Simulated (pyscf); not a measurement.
HS–Sn(Cl)(Cl)–Cl (SMILES [SH][Sn]([Cl])([Cl])[Cl]) -> S=Sn(Cl)–Cl (SMILES [S]=[Sn]([Cl])[Cl]) + HCl (SMILES Cl) (elimination; singlet surface; H–S, Cl–Sn broken, Cl–H formed). Single points on ωB97X-D3(BJ)/def2-SVP structures (PySCF, gas phase). Energies in kcal/mol from the reactant's lowest minimum found.

| level | barrier | reaction energy |
|---|---|---|
| ωB97X-D3(BJ)/def2-TZVP | 44.2 | +51.6 |
| PBE/def2-TZVP | ? | +40.5 |
| r²SCAN/def2-TZVP | 38.0 | +45.3 |
| PBE0-D3(BJ)/def2-TZVP | 39.0 | +46.7 |
| M06-2X/def2-TZVP | 42.2 | +47.9 |
| HF/def2-TZVP | ? | ? |

Problem. What belongs in the gaps?

Solution. 
- PBE/def2-TZVP, barrier: 34.2
- HF/def2-TZVP, barrier: 53.9
- HF/def2-TZVP, reaction energy: +47.5

On the product side the descent ends in an adduct with a Cl–Sn contact, 8.8 kcal/mol under the separated species and 1.4 kcal/mol under the saddle at ωB97X-D3(BJ)/def2-TZVP. At ωB97X-D3(BJ)/def2-TZVP, PBE, r²SCAN, PBE0-D3(BJ), M06-2X the saddle lies under the separated products, which points to a path from their complex (located at ωB97X-D3(BJ) alone), and parting the products costs more than the saddle. What is counted as broken (Cl–Sn) persists as a longer contact in the product adduct; parting that adduct is a step of its own. This is the saddle that the search found; another between the same sides may lie lower. Elements past Kr carry the def2 core potentials, without spin-orbit coupling.
